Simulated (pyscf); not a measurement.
# Substitution at C: `[CH3][CH3]` + `[CH-]=[O]` → `[CH3][CH]=[O]` + `[CH3-]`

Gas phase, singlet surface, charge -1. Bonds broken: C1–C8. Bonds formed: C1–C2. Single points on ωB97X-D3(BJ)/def2-SVPD structures (PySCF, gas phase).

Transition state (Å):

```xyz
11

C     -0.7796     0.1581     0.1245
C      0.2325    -1.5489     0.6879
O     -0.1927    -2.6961     0.6455
H     -1.6438    -0.4492    -0.1277
H     -0.6653     0.5785     1.1195
H     -0.0275     0.3899    -0.6239
H      1.3245    -1.4597     1.1150
C     -1.8679     1.9220    -0.4617
H     -1.2421     2.8304    -0.3350
H     -2.1750     1.8582    -1.5263
H     -2.7822     2.0420     0.1559
```

One imaginary mode, 751i cm⁻¹; descent along it reached the two sides named, in the forms told below.

```tsv
bond	change	reactant side (Å)	saddle	product side
C1–C8	breaks	1.540	2.154	2.8
C1–C2	forms	3.5	2.063	1.437
```

Electronic energies relative to the separated reactants (kcal/mol):

| level | barrier | reaction energy | reverse barrier |
|---|---|---|---|
| ωB97X-D3(BJ)/def2-TZVPD | 51.5 | +14.8 | 36.7 |
| PBE/def2-TZVPD | 37.2 | +12.8 | 24.4 |
| r²SCAN/def2-TZVPD | 41.0 | +12.6 | 28.4 |
| B3LYP-D3(BJ)/def2-TZVPD | 43.1 | +14.1 | 29.1 |
| PBE0-D3(BJ)/def2-TZVPD | 44.2 | +13.1 | 31.1 |
| M06-2X/def2-TZVPD | 47.1 | +14.3 | 32.8 |
| ωB97M-D3(BJ)/def2-TZVPD | 49.6 | +14.4 | 35.2 |
| HF/def2-TZVPD | 65.7 | +16.0 | 49.7 |

With ωB97M-D3(BJ)/def2-TZVPD energies and thermal terms (ideal gas, 1 atm, RRHO with modes under 100 cm⁻¹ raised to 100, one conformer, R ln 2 for chiral ones without a mode under 150 cm⁻¹), in kcal/mol:

```tsv
T (K)	ΔH‡	ΔG‡	ΔH	ΔG
298	47.7	55.1	+13.9	+13.4
600	49.1	62.1	+14.3	+12.8
900	50.2	68.3	+14.4	+12.0
1200	51.1	74.2	+14.4	+11.2
```

On the product side the descent ends in a bound adduct (not fully relaxed), 15.7 kcal/mol under the separated species and 52.4 kcal/mol under the saddle at ωB97X-D3(BJ)/def2-TZVPD. This saddle turned up in a search for another step; its sides and bond changes are read from the two ends of the descent. This is the saddle that the search found; another between the same sides may lie lower. The angle at the attacked C is 179°.
